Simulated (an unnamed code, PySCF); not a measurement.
System: B, net charge 0, doublet state.

Property: ionisation energy (to the singlet state of charge +1; each state is the SCF solution reached for its spin), in eV. Correlated levels leave the core frozen unless marked. Open shells are spin-unrestricted. Spin-orbit coupling is left out. No relativistic terms. CBS marks a two-point X^-3 extrapolation of the correlation energy; Hartree-Fock from the larger set.

CCSD(T)/CBS(aug-cc-pVTZ,aug-cc-pVQZ) (unnamed code) gives 8.24 eV.

**Question.** Another calculation gave 8.65 eV. Which level was it?
A. r2SCAN/def2-TZVPD (unnamed code)
B. wB97X-V/def2-TZVPD (unnamed code)
C. M06-2X/def2-TZVPD (PySCF)
D. PBE0/def2-TZVPD (unnamed code)

**Answer.** D, PBE0/def2-TZVPD (unnamed code). The others give 8.50 (wB97X-V), 8.76 (r2SCAN), 8.31 (M06-2X) eV.
